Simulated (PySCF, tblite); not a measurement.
# C₃H₆O₂, a complex of two parts: NMR shifts, interaction energy, spin-spin couplings and core binding energies, part 3 of 4

tblite 0.8.0 and PySCF 2.14.0. Atoms count from 0, parts from 1. The steps go on from the part before.

### Step 7. Counterpoise and decomposition: MP2/def2-TZVPD

What the job is given:

```
{"job": {"kind": "inter", "xc": "MP2", "basis": "def2-TZVPD"}, "charge": 0, "multiplicity": 1, "parts": [{"atoms": "0-4", "charge": 0, "multiplicity": 1}, {"atoms": "5-10", "charge": 0, "multiplicity": 1}]}
O      0.928828    -0.477357     0.327388
C     -0.221140    -0.034197    -0.164144
O     -0.612037     1.099854    -0.112738
H      1.412807     0.269632     0.735599
H     -0.781088    -0.864285    -0.637827
C      1.991749     2.138264     1.910174
C      3.138673     1.818633     1.306729
H      1.785113     1.830212     2.938003
H      1.217258     2.715093     1.400074
H      3.913388     1.239874     1.815205
H      3.351353     2.137647     0.283456
```

With the program's defaults for keys left out, this is: MP2/def2-TZVPD interaction energy, counterpoise and uncorrected, gas phase.

The program printed:

```text
part 1, own basis, geometry of the cluster
final grid: 44368 points
cycle   1  E = -188.7255633805  dE =  5.446e-01  |g| = 7.729e-01  |ddm| = 1.582e+00
cycle   2  E = -188.7938268368  dE = -6.826e-02  |g| = 5.723e-01  |ddm| = 6.864e-01
cycle   3  E = -188.8478339646  dE = -5.401e-02  |g| = 6.276e-02  |ddm| = 2.725e-01
cycle   4  E = -188.8489697235  dE = -1.136e-03  |g| = 3.132e-02  |ddm| = 5.586e-02
cycle   5  E = -188.8492502552  dE = -2.805e-04  |g| = 8.859e-03  |ddm| = 2.486e-02
cycle   6  E = -188.8493027818  dE = -5.253e-05  |g| = 4.249e-03  |ddm| = 1.121e-02
cycle   7  E = -188.8493171986  dE = -1.442e-05  |g| = 1.456e-03  |ddm| = 7.248e-03
cycle   8  E = -188.8493186543  dE = -1.456e-06  |g| = 3.580e-04  |ddm| = 2.500e-03
cycle   9  E = -188.8493187226  dE = -6.827e-08  |g| = 6.184e-05  |ddm| = 6.461e-04
cycle  10  E = -188.8493187250  dE = -2.397e-09  |g| = 1.622e-05  |ddm| = 1.637e-04
cycle  11  E = -188.8493187251  dE = -1.421e-10  |g| = 3.110e-06  |ddm| = 3.135e-05
converged SCF energy = -188.8493187251

part 2, own basis, geometry of the cluster
final grid: 43904 points
cycle   1  E = -78.0432697675  dE =  8.309e-02  |g| = 2.317e-01  |ddm| = 1.481e+00
cycle   2  E = -78.0626627633  dE = -1.939e-02  |g| = 6.024e-02  |ddm| = 2.064e-01
cycle   3  E = -78.0641990561  dE = -1.536e-03  |g| = 1.325e-02  |ddm| = 8.834e-02
cycle   4  E = -78.0642562032  dE = -5.715e-05  |g| = 2.637e-03  |ddm| = 1.513e-02
cycle   5  E = -78.0642598405  dE = -3.637e-06  |g| = 6.416e-04  |ddm| = 5.496e-03
cycle   6  E = -78.0642601269  dE = -2.864e-07  |g| = 1.405e-04  |ddm| = 2.340e-03
cycle   7  E = -78.0642601444  dE = -1.750e-08  |g| = 1.477e-05  |ddm| = 5.098e-04
cycle   8  E = -78.0642601446  dE = -1.740e-10  |g| = 1.964e-06  |ddm| = 1.074e-04
converged SCF energy = -78.0642601446

part 1, own basis, relaxed alone
final grid: 44368 points
cycle   1  E = -188.7263372883  dE =  5.515e-01  |g| = 7.730e-01  |ddm| = 1.582e+00
cycle   2  E = -188.7950358900  dE = -6.870e-02  |g| = 5.696e-01  |ddm| = 6.840e-01
cycle   3  E = -188.8484551603  dE = -5.342e-02  |g| = 6.226e-02  |ddm| = 2.706e-01
cycle   4  E = -188.8495804645  dE = -1.125e-03  |g| = 3.122e-02  |ddm| = 5.564e-02
cycle   5  E = -188.8498594416  dE = -2.790e-04  |g| = 8.871e-03  |ddm| = 2.472e-02
cycle   6  E = -188.8499121359  dE = -5.269e-05  |g| = 4.265e-03  |ddm| = 1.116e-02
cycle   7  E = -188.8499265724  dE = -1.444e-05  |g| = 1.445e-03  |ddm| = 7.232e-03
cycle   8  E = -188.8499280018  dE = -1.429e-06  |g| = 3.515e-04  |ddm| = 2.472e-03
cycle   9  E = -188.8499280672  dE = -6.541e-08  |g| = 6.100e-05  |ddm| = 6.342e-04
cycle  10  E = -188.8499280696  dE = -2.331e-09  |g| = 1.606e-05  |ddm| = 1.621e-04
cycle  11  E = -188.8499280697  dE = -1.409e-10  |g| = 3.120e-06  |ddm| = 3.139e-05
converged SCF energy = -188.8499280697

part 2, own basis, relaxed alone
final grid: 43904 points
cycle   1  E = -78.0435181059  dE =  9.097e-02  |g| = 2.318e-01  |ddm| = 1.483e+00
cycle   2  E = -78.0628759810  dE = -1.936e-02  |g| = 6.005e-02  |ddm| = 2.072e-01
cycle   3  E = -78.0644065524  dE = -1.531e-03  |g| = 1.287e-02  |ddm| = 8.850e-02
cycle   4  E = -78.0644607643  dE = -5.421e-05  |g| = 2.637e-03  |ddm| = 1.478e-02
cycle   5  E = -78.0644643425  dE = -3.578e-06  |g| = 6.401e-04  |ddm| = 5.432e-03
cycle   6  E = -78.0644646243  dE = -2.819e-07  |g| = 1.396e-04  |ddm| = 2.338e-03
cycle   7  E = -78.0644646416  dE = -1.726e-08  |g| = 1.478e-05  |ddm| = 5.130e-04
cycle   8  E = -78.0644646418  dE = -1.732e-10  |g| = 2.248e-06  |ddm| = 1.069e-04
converged SCF energy = -78.0644646418

cluster
final grid: 9152 points
cycle   1  E = -266.9157447025  dE = -4.856e-03  |g| = 2.661e-02  |ddm| = 6.035e-01
cycle   2  E = -266.9161487736  dE = -4.041e-04  |g| = 9.466e-03  |ddm| = 1.190e-01
cycle   3  E = -266.9162126312  dE = -6.386e-05  |g| = 4.077e-03  |ddm| = 4.238e-02
cycle   4  E = -266.9162220183  dE = -9.387e-06  |g| = 1.347e-03  |ddm| = 1.401e-02
cycle   5  E = -266.9162228907  dE = -8.724e-07  |g| = 5.222e-04  |ddm| = 2.906e-03
cycle   6  E = -266.9162230064  dE = -1.158e-07  |g| = 1.573e-04  |ddm| = 1.042e-03
cycle   7  E = -266.9162230218  dE = -1.534e-08  |g| = 9.121e-05  |ddm| = 3.119e-04
cycle   8  E = -266.9162230267  dE = -4.904e-09  |g| = 2.669e-05  |ddm| = 1.902e-04
cycle   9  E = -266.9162230272  dE = -5.735e-10  |g| = 8.709e-06  |ddm| = 6.095e-05
converged SCF energy = -266.9162230272

part 1 in the basis of the cluster
final grid: 9152 points
cycle   1  E = -188.8493708830  dE = -5.018e-05  |g| = 1.336e-03  |ddm| = 4.002e-01
cycle   2  E = -188.8493714794  dE = -5.965e-07  |g| = 1.701e-04  |ddm| = 4.662e-02
cycle   3  E = -188.8493714922  dE = -1.280e-08  |g| = 1.656e-05  |ddm| = 7.559e-03
cycle   4  E = -188.8493714923  dE = -8.572e-11  |g| = 9.892e-06  |ddm| = 4.943e-04
converged SCF energy = -188.8493714923

part 2 in the basis of the cluster
final grid: 9152 points
cycle   1  E = -78.0643530361  dE = -8.979e-05  |g| = 1.969e-03  |ddm| = 3.872e-01
cycle   2  E = -78.0643561354  dE = -3.099e-06  |g| = 4.063e-04  |ddm| = 5.532e-02
cycle   3  E = -78.0643563243  dE = -1.889e-07  |g| = 6.752e-05  |ddm| = 1.097e-02
cycle   4  E = -78.0643563287  dE = -4.361e-09  |g| = 2.196e-05  |ddm| = 5.002e-04
cycle   5  E = -78.0643563291  dE = -3.831e-10  |g| = 6.693e-06  |ddm| = 9.693e-05
converged SCF energy = -78.0643563291

Interaction energy (kcal/mol)
  counterpoise       -3.992
  uncorrected        -4.806
  dispersion part     0.000
  deformation         0.138
  binding            -3.854

Decomposition of the uncorrected value (kcal/mol)
  electrostatic      -7.130
  Pauli               8.821
  orbital            -3.347
  dispersion          0.000
  correlation        -3.150

Charge of each part in the cluster: -0.015 0.015
```

Wall time 15 s (1 thread of Intel Xeon Platinum 8259CL at 2.50GHz, shared host); peak memory 0.61 GiB.

In short: -3.99 kcal/mol with counterpoise, basis-set superposition error 0.81.

### Step 8. J couplings: B3LYP/pcJ-1

The job, as its differences from that of step 7:

```diff
@@ -1,2 +1,2 @@
-{"job": {"kind": "inter", "xc": "MP2", "basis": "def2-TZVPD"}, "charge": 0, "multiplicity": 1, "parts": [{"atoms": "0-4", "charge": 0, "multiplicity": 1}, {"atoms": "5-10", "charge": 0, "multiplicity": 1}]}
+{"job": {"kind": "j", "xc": "B3LYP", "basis": "pcJ-1"}, "charge": 0, "multiplicity": 1, "parts": [{"atoms": "0-4", "charge": 0, "multiplicity": 1}, {"atoms": "5-10", "charge": 0, "multiplicity": 1}]}
 O      0.928828    -0.477357     0.327388
```

Level: B3LYP/pcJ-1 indirect spin-spin coupling, non-relativistic, gas phase.

The program printed:

```text
coarse grid: 9152 points
cycle   1  E = -268.1438825689  dE =  5.022e-01  |g| = 9.788e-01  |ddm| = 2.493e+00
cycle   2  E = -267.7217669125  dE =  4.221e-01  |g| = 1.801e+00  |ddm| = 1.582e+00
cycle   3  E = -268.2944870597  dE = -5.727e-01  |g| = 3.501e-01  |ddm| = 1.202e+00
cycle   4  E = -268.3155563770  dE = -2.107e-02  |g| = 9.860e-02  |ddm| = 2.298e-01
cycle   5  E = -268.3169954185  dE = -1.439e-03  |g| = 2.703e-02  |ddm| = 5.521e-02
cycle   6  E = -268.3171540435  dE = -1.586e-04  |g| = 5.453e-03  |ddm| = 1.859e-02
cycle   7  E = -268.3171601028  dE = -6.059e-06  |g| = 1.397e-03  |ddm| = 3.987e-03
final grid: 88272 points
cycle   8  E = -268.3757050445  dE = -1.276e-04  |g| = 7.094e-03  |ddm| = 1.286e-02
cycle   9  E = -268.3756886210  dE =  1.642e-05  |g| = 1.163e-02  |ddm| = 9.855e-03
cycle  10  E = -268.3757134276  dE = -2.481e-05  |g| = 2.386e-03  |ddm| = 6.955e-03
cycle  11  E = -268.3757144364  dE = -1.009e-06  |g| = 6.604e-04  |ddm| = 1.651e-03
cycle  12  E = -268.3757145093  dE = -7.284e-08  |g| = 2.689e-04  |ddm| = 4.346e-04
cycle  13  E = -268.3757145239  dE = -1.460e-08  |g| = 2.343e-05  |ddm| = 1.554e-04
cycle  14  E = -268.3757145239  dE = -6.008e-11  |g| = 1.794e-05  |ddm| = 2.586e-05
converged SCF energy = -268.3757145239

Indirect spin-spin couplings (Hz)
  i      j    bonds     total        FC       PSO       DSO        SD
  0 O    1 C    1     34.893    27.175     7.516    -0.114     0.316
  0 O    2 O    2     -7.793    -0.383    -8.605    -0.045     1.240
  0 O    3 H    1    -75.683   -67.038    -8.326    -0.374     0.054
  0 O    4 H    2    -42.057   -42.895     0.606     0.191     0.041
  0 O    5 C   99      0.158     0.159     0.044    -0.012    -0.032
  0 O    6 C   99     -0.171    -0.069     0.097    -0.012    -0.187
  0 O    7 H   99      0.210     0.233    -0.019     0.011    -0.014
  0 O    8 H   99      0.577     0.476     0.075     0.008     0.019
  1 C    2 O    1     28.354    17.037    13.952    -0.072    -2.563
  1 C    3 H    2     -6.945    -5.219    -1.030    -0.544    -0.152
  1 C    4 H    1    225.865   225.019    -0.741     1.169     0.418
  1 C    5 C   99     -0.236    -0.186    -0.024    -0.008    -0.019
  1 C    8 H   99     -0.216    -0.030    -0.121    -0.027    -0.037
  2 O    3 H    3      1.430    -1.563     2.410     0.042     0.542
  2 O    4 H    2     -9.694   -10.992     1.170     0.436    -0.308
  2 O    5 C   99     -0.614    -0.667     0.039    -0.017     0.031
  2 O    8 H   99     -0.286    -0.302     0.243    -0.194    -0.032
  3 H    4 H    3     15.487    15.844     4.308    -4.665         -
  3 H    5 C   99     -0.692    -0.953    -0.539     0.839    -0.039
  3 H    6 C   99     -0.184    -0.895    -0.451     0.727     0.435
  3 H    9 H   99      0.298     0.146    -0.958     1.109         -
  3 H   10 H   99      0.233     0.066    -1.417     1.584         -
  4 H    5 C   99      0.733     0.748     0.260    -0.259    -0.015
  4 H    6 C   99      0.356     0.339     0.244    -0.245     0.018
  5 C    6 C    1     73.889    80.269   -10.246     0.089     3.777
  5 C    7 H    1    165.613   164.423     0.299     0.511     0.379
  5 C    8 H    1    172.742   171.631     0.147     0.533     0.431
  5 C    9 H    2     -1.864    -0.023    -1.223    -0.622     0.005
  5 C   10 H    2     -1.130     0.737    -1.261    -0.606     0.000
  6 C    7 H    2     -1.398     0.453    -1.236    -0.615    -0.000
  6 C    8 H    2     -1.257     0.548    -1.207    -0.599    -0.000
  6 C    9 H    1    167.587   166.370     0.342     0.486     0.390
  6 C   10 H    1    167.500   166.288     0.326     0.496     0.389
  7 H    8 H    2      2.600     2.394     3.614    -3.408         -
  7 H    9 H    3     12.926    13.413     0.386    -0.872         -
  7 H   10 H    3     20.511    21.057     2.763    -3.310         -
  8 H    9 H    3     20.653    21.186     2.745    -3.278         -
  8 H   10 H    3     12.920    13.380     0.304    -0.764         -

== part 1 alone, relaxed ==
coarse grid: 4504 points
cycle   1  E = -189.5736453551  dE =  5.225e-01  |g| = 9.435e-01  |ddm| = 1.786e+00
cycle   2  E = -189.1439607680  dE =  4.297e-01  |g| = 1.792e+00  |ddm| = 1.504e+00
cycle   3  E = -189.7102723816  dE = -5.663e-01  |g| = 3.329e-01  |ddm| = 1.146e+00
cycle   4  E = -189.7287752891  dE = -1.850e-02  |g| = 9.242e-02  |ddm| = 2.099e-01
cycle   5  E = -189.7301100641  dE = -1.335e-03  |g| = 1.702e-02  |ddm| = 4.640e-02
cycle   6  E = -189.7301684545  dE = -5.839e-05  |g| = 4.379e-03  |ddm| = 1.250e-02
cycle   7  E = -189.7301721533  dE = -3.699e-06  |g| = 6.775e-04  |ddm| = 2.948e-03
final grid: 44368 points
cycle   8  E = -189.7716519908  dE = -9.282e-05  |g| = 4.836e-03  |ddm| = 7.361e-03
cycle   9  E = -189.7716418002  dE =  1.019e-05  |g| = 8.749e-03  |ddm| = 6.048e-03
cycle  10  E = -189.7716549903  dE = -1.319e-05  |g| = 1.285e-03  |ddm| = 4.779e-03
cycle  11  E = -189.7716552164  dE = -2.261e-07  |g| = 6.390e-04  |ddm| = 9.387e-04
cycle  12  E = -189.7716552867  dE = -7.026e-08  |g| = 1.093e-04  |ddm| = 3.049e-04
cycle  13  E = -189.7716552887  dE = -2.070e-09  |g| = 8.683e-06  |ddm| = 6.900e-05
cycle  14  E = -189.7716552887  dE = -1.438e-11  |g| = 1.338e-06  |ddm| = 6.611e-06
converged SCF energy = -189.7716552887

Indirect spin-spin couplings (Hz)
  i      j    bonds     total        FC       PSO       DSO        SD
  0 O    1 C    1     36.173    28.811     7.187    -0.106     0.281
  0 O    2 O    2     -7.384    -0.364    -8.233    -0.048     1.261
  0 O    3 H    1    -73.770   -63.363   -10.103    -0.297    -0.008
  0 O    4 H    2    -45.834   -46.624     0.537     0.204     0.049
  1 C    2 O    1     28.045    16.984    13.909    -0.064    -2.784
  1 C    3 H    2     -7.299    -5.543    -0.991    -0.623    -0.142
  1 C    4 H    1    230.111   229.248    -0.713     1.137     0.439
  2 O    3 H    3      1.960    -1.375     2.655     0.081     0.600
  2 O    4 H    2     -9.343   -10.555     1.078     0.460    -0.326
  3 H    4 H    3     15.971    16.410     4.536    -4.961    -0.014

== part 2 alone, relaxed ==
coarse grid: 4656 points
cycle   1  E = -78.5584742775  dE = -2.441e-02  |g| = 2.930e-01  |ddm| = 1.738e+00
cycle   2  E = -78.5539752492  dE =  4.499e-03  |g| = 3.237e-01  |ddm| = 4.542e-01
cycle   3  E = -78.5816741198  dE = -2.770e-02  |g| = 4.389e-03  |ddm| = 2.338e-01
cycle   4  E = -78.5816778046  dE = -3.685e-06  |g| = 5.376e-04  |ddm| = 3.300e-03
final grid: 43904 points
cycle   5  E = -78.5986278635  dE = -3.606e-05  |g| = 3.747e-03  |ddm| = 7.642e-03
cycle   6  E = -78.5986271507  dE =  7.129e-07  |g| = 4.087e-03  |ddm| = 5.400e-03
cycle   7  E = -78.5986314853  dE = -4.335e-06  |g| = 8.017e-05  |ddm| = 2.834e-03
cycle   8  E = -78.5986314853  dE = -3.797e-11  |g| = 5.415e-05  |ddm| = 6.747e-05
cycle   9  E = -78.5986314860  dE = -6.523e-10  |g| = 2.003e-05  |ddm| = 4.629e-05
converged SCF energy = -78.5986314860

Indirect spin-spin couplings (Hz)
  i      j    bonds     total        FC       PSO       DSO        SD
  0 C    1 C    1     79.424    85.371   -10.193     0.068     4.178
  0 C    2 H    1    166.764   165.470     0.488     0.435     0.372
  0 C    3 H    1    166.776   165.481     0.488     0.435     0.372
  0 C    4 H    2     -1.649     0.233    -1.193    -0.680    -0.010
  0 C    5 H    2     -1.650     0.232    -1.193    -0.680    -0.010
  1 C    2 H    2     -1.652     0.230    -1.193    -0.680    -0.010
  1 C    3 H    2     -1.650     0.232    -1.193    -0.680    -0.010
  1 C    4 H    1    166.761   165.466     0.488     0.435     0.372
  1 C    5 H    1    166.756   165.461     0.488     0.435     0.372
  2 H    3 H    2      2.820     2.419     3.899    -3.707     0.209
  2 H    4 H    3     12.661    13.240     0.503    -1.043    -0.040
  2 H    5 H    3     20.504    20.806     2.885    -3.477     0.290
  3 H    4 H    3     20.504    20.807     2.885    -3.477     0.290
  3 H    5 H    3     12.660    13.238     0.504    -1.043    -0.040
```

It took 46 s on 1 thread of Intel Xeon Platinum 8259CL at 2.50GHz, shared host; peak memory 0.83 GiB.

Couplings of 1 Hz or more, nine at most for each number of bonds (isotopes 13C, 1H, 17O):

| pair | bonds | J (Hz) | Fermi contact (Hz) | dihedral (°) |
| --- | --- | --- | --- | --- |
| C1–H4 | 1 | 225.9 | 225.0 | – |
| C5–H8 | 1 | 172.7 | 171.6 | – |
| C6–H9 | 1 | 167.6 | 166.4 | – |
| C6–H10 | 1 | 167.5 | 166.3 | – |
| C5–H7 | 1 | 165.6 | 164.4 | – |
| O0–H3 | 1 | -75.7 | -67.0 | – |
| C5–C6 | 1 | 73.9 | 80.3 | – |
| O0–C1 | 1 | 34.9 | 27.2 | – |
| C1–O2 | 1 | 28.4 | 17.0 | – |
| O0–H4 | 2 | -42.1 | -42.9 | – |
| O2–H4 | 2 | -9.7 | -11.0 | – |
| O0–O2 | 2 | -7.8 | -0.4 | – |
| C1–H3 | 2 | -6.9 | -5.2 | – |
| H7–H8 | 2 | 2.6 | 2.4 | – |
| C5–H9 | 2 | -1.9 | 0.0 | – |
| C6–H7 | 2 | -1.4 | 0.5 | – |
| C6–H8 | 2 | -1.3 | 0.5 | – |
| C5–H10 | 2 | -1.1 | 0.7 | – |
| H8–H9 | 3 | 20.7 | 21.2 | -180 |
| H7–H10 | 3 | 20.5 | 21.1 | -179 |
| H3–H4 | 3 | 15.5 | 15.8 | 180 |
| H7–H9 | 3 | 12.9 | 13.4 | 0 |
| H8–H10 | 3 | 12.9 | 13.4 | 1 |
| O2–H3 | 3 | 1.4 | -1.6 | 0 |

The spin-dipole term was solved for some atoms only; pairs without it lack that part.

Quadrupole couplings from the field gradients of the same density:

| atom | isotope | eQq/h (MHz) | η |
| --- | --- | --- | --- |
| O2 | 17O | 9.621 | 0.24 |
| O0 | 17O | -8.705 | 0.39 |

What binding changes (parts relaxed alone, same level, their own basis):

| pair | alone (Hz) | in the cluster | change (Hz) |
| --- | --- | --- | --- |
| C5–H8 | 166.8 | 172.7 | +6.0 |
| C5–C6 | 79.4 | 73.9 | -5.5 |
| C1–H4 | 230.1 | 225.9 | -4.2 |
| O0–H4 | -45.8 | -42.1 | +3.8 |
| O0–H3 | -73.8 | -75.7 | -1.9 |
| O0–C1 | 36.2 | 34.9 | -1.3 |

(Part 3 of 4 ends here.)
